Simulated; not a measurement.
`C=COCC` + H₂ → `C=COC` + CH₄ at 700 K and 1 bar (hydrogenolysis of a C–C bond).

Calculated with an electronic-structure code (gas phase, PBE0-D4/def2-TZVP geometries, no zero-point term in ΔE). CCSD(T)/CBS is the MP2 limit (def2-TZVPP, def2-QZVPP) plus CCSD(T) − MP2 in def2-TZVPP, frozen cores. This one scheme is used for every species. One conformer a species, not always the lowest.

```tsv
species	CCSD(T)/CBS energy (Eh)	H − E (kJ/mol)	S (J/(mol·K))
`C=COCC`	-232.16557	374.4	432.5
H₂	-1.17544	46.8	155.3
`C=COC`	-192.89987	283.2	373.9
CH₄	-40.46206	145.9	224.0
```

H − E and S are ideal-gas, rigid-rotor, harmonic terms from PBE0-D4/def2-TZVP, for one conformer and one mirror image of each species. For small species the MP2-based limit differs from directly extrapolated CCSD(T) by up to some mEh (0.8 for H₂); such offsets cancel only in part. 1 Eh = 2625.50 kJ/mol, R = 8.31446 J/(mol·K).

Task: By hand: ΔE, ΔH, ΔS and ΔG.

Result: ΔE = (-192.89987) + (-40.46206) − (-232.16557) − (-1.17544) = -0.02092 Eh = -54.9 kJ/mol. Δ(H − E) = 283.2 + 145.9 − 374.4 − 46.8 = 7.9, so ΔH = -47.0 kJ/mol. ΔS = 373.9 + 224.0 − 432.5 − 155.3 = 10.1 J/(mol·K). ΔG = -47.0 − 700 × (10.1)/1000 = -54.1 kJ/mol.

Task: By hand: the equilibrium constant, and the temperature at which ΔG would vanish if ΔH and ΔS stayed fixed.

Result: log₁₀ K = −ΔG/(RT ln 10) = 4.0. ΔH and −TΔS have one sign here, so there is no such temperature.

The number of gas molecules stays the same, so ΔS is small and ΔH decides. A doubt of 5 kJ/mol in ΔE shifts log₁₀ K by 0.4 here. Other conformers and mirror images would add mixing entropy, several J/(mol·K) or more a flexible species. These are equilibria of isolated gas molecules and say nothing of rates. Largest T1 diagnostic: 0.012 (customary marks: 0.02 for closed shells, 0.045 for open ones).

ΔS is within the doubt of such terms, so its sign, and with it that verdict, could turn.

Wall-clock times of runs on species here (2 to 13 atoms): PBE0-D4/def2-TZVPP single point (4 runs), 0.05 to 3 s each; PBE0-D4/def2-TZVP relaxation (4 runs), 0.15 to 22 s each; MP2/def2-QZVPP single point (2 runs), 27 to 31 s each; PBE0-D4/def2-TZVP vibrational analysis (4 runs), 0.15 s to 2.7 min each. They ran on 2 to 4 threads of Arm Neoverse V1 (where recorded). Some hosts were shared, and the program was a development build.
